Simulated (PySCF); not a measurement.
# Relaxation of quartet C₄⁺

Level of theory: PySCF, UPBE0, basis C def2-TZVP (no relativity, density fitting). A (50,194) grid was used.

A hand-made square start, of D4h symmetry, held to at least that symmetry:

```xyz
4
charge 1 multiplicity 4, angstrom
C     0.7500    0.7500    0.0000
C    -0.7500    0.7500    0.0000
C    -0.7500   -0.7500    0.0000
C     0.7500   -0.7500    0.0000
```

At each step, columns x, y, z (Å) and Fx, Fy, Fz (eV/Å):

```
step 0  E − E(last) = 66.25 kJ/mol
C    0.750   0.750   0.000  -3.323  -3.323   0.000
C   -0.750   0.750   0.000   3.323  -3.323   0.000
C   -0.750  -0.750   0.000   3.323   3.323   0.000
C    0.750  -0.750   0.000  -3.323   3.323   0.000
step 1  E − E(last) = 1.03 kJ/mol
C    0.697   0.697   0.000   0.499   0.499   0.000
C   -0.697   0.697   0.000  -0.499   0.499   0.000
C   -0.697  -0.697   0.000  -0.499  -0.499   0.000
C    0.697  -0.697   0.000   0.499  -0.499   0.000
step 2  E − E(last) = 0.08 kJ/mol
C    0.704   0.704   0.000  -0.133  -0.133   0.000
C   -0.704   0.704   0.000   0.133  -0.133   0.000
C   -0.704  -0.704   0.000   0.133   0.133   0.000
C    0.704  -0.704   0.000  -0.133   0.133   0.000
step 3  E − E(last) = 0.00 kJ/mol
C    0.703   0.703   0.000  -0.004  -0.004   0.000
C   -0.703   0.703   0.000   0.004  -0.004   0.000
C   -0.703  -0.703   0.000   0.004   0.004   0.000
C    0.703  -0.703   0.000  -0.004   0.004   0.000
```

It ends at D4h with C–C 1.405 Å (×4), C–C 1.987 Å (×2); C–C–C 45.0° (×8), C–C–C 90.0° (×4). A frequency run shows 1 imaginary mode, down to 1378i cm⁻¹, so it is a saddle point. Other isomers or separated fragments may lie lower.

At this level a doublet minimum of Cs symmetry lies 161 kJ/mol below this structure.

Timing: 3 timed runs behind this (inputs of 4 atoms) took 4.5 to 48 s of wall time each, on 4 threads of Arm Neoverse V1 or Arm Neoverse V2. The hosts were shared with other jobs, which can slow a run.
